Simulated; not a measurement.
Input file:

```yaml
crystal:
  periodic: [false, false, false]
  atoms:
    - {symbol: Al, position_ang: [0.000000, 0.000000, 0.331867]}
    - {symbol: P, position_ang: [0.000000, 0.000000, -2.245133]}
    - {symbol: H, position_ang: [0.000000, 0.000000, 1.913267]}
basis:
  gaussian: {orbitals: 6-31G, point_charges: [{charge: -1.00, position_ang: [3.338, 0.975, 0.668]}]}
magnetization: {spin_polarized: false, initial_magnetization: 1}
hamiltonian: {xc: hf}
accuracy: high
output: {forces: true, orbitals: {seedname: orbitals}}
```

```sh
$ dft run in.yaml --threads 1 --pin off --events-out ev --progress --plain --max-ram 2393MiB
```

The program prints:

```
562 factors; integrals over basis functions are off by at most 2.8e-9 eV
mean field evaluation 1: about -15865.7885 eV, gradient 1.6e1 eV
mean field evaluation 2: about -15865.7904 eV, gradient 1.6e1 eV
mean field evaluation 4: about -15867.4193 eV, gradient 2.6e0 eV
mean field evaluation 8: about -15867.5211 eV, gradient 4.0e-3 eV
mean field evaluation 16: about -15853.9664 eV, gradient 3.2e1 eV
mean field evaluation 32: about -15867.5154 eV, gradient 3.5e-1 eV
mean field evaluation 64: about -15867.3370 eV, gradient 8.2e-1 eV
mean field evaluation 96: about -15865.4019 eV, gradient 5.8e0 eV
mean field evaluation 128: about -15864.4842 eV, gradient 4.1e0 eV
mean field -15867.52110891 eV, -583.1206453603 hartree, gradient 2.9e-8 eV, S^2 0.750000; 4 other end points of the search recorded, 0 dependent functions left out
the calculation of the forces begins
reference -15867.52110891 eV, -583.1206453603 hartree; 15, 14 occupied and 13, 14 virtual orbitals, 562 factors
Total energy: -15867.52110891 eV, -583.1206453603 hartree
Atom 0 at     0.000000     0.000000     0.331867 Å, force     1.157753     0.338169    -2.514230 eV/Å
Atom 1 at     0.000000     0.000000    -2.245133 Å, force    -0.285865    -0.083499     2.174140 eV/Å
Atom 2 at     0.000000     0.000000     1.913267 Å, force    -0.202530    -0.059157     0.282751 eV/Å
Dipole moment:     0.254751     0.074410     1.241103 e Å
```

Forces (eV/Å):
```
Al   1.158  0.338 -2.514
P   -0.286 -0.083  2.174
H   -0.203 -0.059  0.283
```

Ran on 1 thread of Arm Neoverse V1, shared host: 0.78 s wall, 0.14 GiB peak host memory.
